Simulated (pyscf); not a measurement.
Optimised with ωB97X-D3(BJ)/def2-SVP in PySCF.

**Question.** Estimate the classical barrier height and the reaction energy of `[NH]=[SiH]` [doublet] + `[H][H]` -> `[NH]=[SiH2]` + `[H]` [doublet] at ωB97M-D3(BJ)/def2-TZVP. The step runs on the doublet surface, breaks H–H and forms H–Si; take the separated reactants as zero.

**Answer.** ΔE‡ = 26.4 kcal/mol, ΔE = +22.6 kcal/mol. Zero-point energy shifts the barrier by -0.4 kcal/mol. It is a hydrogen abstraction, with an imaginary mode of 835i cm⁻¹. The same reactants have a lower exit, to H₂N–SiH: [singlet] + H• (barrier +17.5 kcal/mol at ωB97M-D3(BJ)/def2-TZVP, against +26.4 kcal/mol here). HN=SiH₂ lies 18.2 kcal/mol over its isomer H₂N–SiH: [singlet] (electronic energy, ωB97M-D3(BJ)/def2-TZVP). This is the saddle that the search found; another between the same sides may lie lower. The angle at the transferred H is 176°.
